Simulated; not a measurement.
The input, for the program:

```yaml
crystal:
  periodic: [false, false, false]
  atoms:
    - {symbol: As, position_ang: [0.000000, 0.000000, 0.000000]}
    - {symbol: H, position_ang: [0.859076, 0.861798, 0.860132]}
    - {symbol: H, position_ang: [-0.862586, -0.857884, 0.860532]}
    - {symbol: H, position_ang: [-0.858082, 0.858870, -0.864044]}
    - {symbol: H, position_ang: [0.861592, -0.862784, -0.856620]}
basis:
  gaussian: {orbitals: "6-31G*"}
total_charge: 1
magnetization: {spin_polarized: false, initial_magnetization: 2}
correlation: {method: sc_nevpt2, electrons: valence, active_space: {window: {electrons: 2, orbitals: 7}}}
output: {forces: true}
```

```sh
$ dft run in.yaml --threads 1 --pin off --events-out ev --progress --plain --max-ram 2393MiB
```

Log:

```
459 factors; integrals over basis functions are off by at most 4.5e-4 eV
mean field evaluation 1: about -60830.5265 eV, gradient 1.1e1 eV
mean field evaluation 2: about -60830.5280 eV, gradient 1.1e1 eV
mean field evaluation 4: about -60831.9590 eV, gradient 3.1e0 eV
mean field evaluation 8: about -60832.4530 eV, gradient 1.9e-1 eV
mean field evaluation 16: about -60832.4529 eV, gradient 1.5e-4 eV
mean field evaluation 32: about -60832.4529 eV, gradient 2.0e-4 eV
mean field evaluation 64: about -60831.4344 eV, gradient 6.9e-4 eV
mean field evaluation 96: about -60833.2108 eV, gradient 1.1e0 eV
mean field evaluation 128: about -60833.2186 eV, gradient 1.1e-1 eV
mean field evaluation 160: about -60832.0131 eV, gradient 1.9e-6 eV
mean field -60833.21912387 eV, -2235.5795685654 hartree, gradient 3.3e-6 eV, S^2 2.000000; 15 other end points of the search recorded, 0 dependent functions left out
reference -60832.45287891 eV, -2235.5514095823 hartree; 19, 17 occupied and 24, 26 virtual orbitals, 459 factors
state -60833.25822855 eV, -2235.5810056356 hartree
state -60833.25822855 eV, -2235.5810056356 hartree; corrected -60840.03947140 eV, -2235.8302117140 hartree
WARN: 3 active orbitals are nearly empty or full. The corrections depend on them more than the energy does, and are more stable in an active space without them
the calculation of the forces begins
Error: an active orbital is full or empty, and SC-NEVPT2 has no forces then: leave it out of the active space
```

The run gave no result to rely on (stopped by an error).

Ran on 1 thread of Arm Neoverse V2, shared host: 26 s wall, 0.1 GiB peak host memory.
